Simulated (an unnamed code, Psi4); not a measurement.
System: C₂H₃N, charge 0, multiplicity 1. SMILES: [N+](#[C-])C
Structure (B3LYP-D3(BJ)/def2-TZVP (unnamed code) minimum search):
```
C
H 1 1.0897
H 1 1.0897 2 109.15
H 1 1.0897 2 109.15 3 119.22
N 1 1.4180 2 109.79 3 -120.39
C 5 1.1645 3 150.15 1 180.00
```

Wanted: enthalpy of formation at 298 K, in kcal/mol. Set-up: no spin-orbit coupling; UHF or UKS for open shells; 6-31G* and kin with 6d, 5d where marked; non-relativistic; dispersion terms only where a functional's name holds one. First-principles rows: single points at B3LYP-D3(BJ) geometries (unnamed code), with unscaled harmonic terms from B3LYP/6-31G* at its own minima, enthalpies of formation by atomisation with measured atoms.

```csv
species,coefficient,"E at wB97X-D/6-31G* (Psi4), Eh","E at PBE0/def2-TZVPD (unnamed code), Eh","H(298 K) - E, kcal/mol"
[C-]#[N+]C,+1,-132.66691,-132.60328,31.52
C atom,-2,-37.83024,-37.80543,-
H atom,-3,-0.50061,-0.50104,-
N atom,-1,-54.56801,-54.54388,-
```

The atoms take no thermal term, since their enthalpies of formation at 0 K are used: the result is the sum of coefficient times E, plus the molecule's thermal term, plus number times (enthalpy of formation minus H(298) - H(0)) over the atoms. Measured values of the atoms (G2/97 table in ASE), kcal/mol:

```
atom  number  enthalpy of formation of the gas at 0 K  H(298) - H(0) of the element's standard state
----  ------  ---------------------------------------  ---------------------------------------------
C          2                                   169.98                                           0.25
H          3                                    51.63                                           1.01
N          1                                   112.53                                           1.04
```

Measured values: CRC Handbook, as tabulated in the package chemicals; they hold spin-orbit and core effects, anharmonicity. For [C-]#[N+]C (enthalpy of formation at 298 K) the tabulated value and CCSD(T)/CBS(cc-pVTZ,cc-pVQZ) (unnamed code) part by 5.8 kcal/mol: the molecule has only one conformer, so missing terms or a fault of the table's entry are possible, and the errors below carry this doubt.  Value to compare with, the measured value: 39.1 kcal/mol. 1 Eh = 627.5095 kcal/mol.

Problem. Compute it at each level from the table, and compare with the measured value.

Solution. 
- wB97X-D/6-31G*: the sum of coefficient times E is -0.93659 Eh, or -587.72 kcal/mol; the thermal terms add 31.52; the atoms' measured terms add 602.81. Result: 46.6 kcal/mol. Its error against the measured value is 7.5 kcal/mol.
- PBE0/def2-TZVPD: the sum of coefficient times E is -0.94542 Eh, or -593.26 kcal/mol; the thermal terms add 31.52; the atoms' measured terms add 602.81. Result: 41.1 kcal/mol. Its error against the measured value is 2.0 kcal/mol.
